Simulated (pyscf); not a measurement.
5 gas-phase steps of one pattern: addition across a multiple bond or ene-type step on the singlet surface, H–N broken and H–O + Hf–N or H–O + N–Ti or H–O + N–Zr formed. Single points on ωB97X-D3(BJ)/def2-SVP structures (PySCF, gas phase). Electronic energies in kcal/mol, between the relaxed ends of the descent from the saddle (adducts or complexes of the species named), with the reactant end as zero; ΔE‡ and ΔE at ωB97X-D3(BJ)/def2-TZVP. Rows were drawn at random from the steps of this pattern with a verified saddle, stable references and a bound adduct at one end at least.

```csv
row,step,ΔE,ΔE‡
1,O=Hf(OH)–OH + NH₃ -> H₂N–Hf(OH)(OH)–OH,-22.1,?
2,O=Zr(F)–F + NH₃ → H₂N–Zr(OH)(F)–F,-15.8,22.4
3,O=Ti(F)–F + NH₃ → H₂N–Ti(OH)(F)–F,+1.7,32.2
4,O=Ti(OH)–OH + NH₃ → H₂N–Ti(OH)(OH)–OH,+3.5,29.8
5,O=Ti(Cl)–Cl + NH₃ -> H₂N–Ti(OH)(Cl)–Cl,+8.9,37.5
```

Question: From a straight line through the complete rows, estimate the missing barrier and say how far the line can be trusted.

Answer: Over the 4 complete rows the means are -0.4 (ΔE) and 30.5 (ΔE‡); least squares gives b = 0.56 and a = 30.7 kcal/mol, with residuals of 1.7 kcal/mol (root mean square; largest 2.9, row 4). For row 1: 30.7 + 0.56 × (-22.1) = 18.3 kcal/mol, an extrapolation. The computed barrier is 15.9 kcal/mol, 2.4 under the line. The line follows the complete rows closely. Each barrier is that of the saddle found. Elements past Kr carry the def2 core potentials, without spin-orbit coupling.
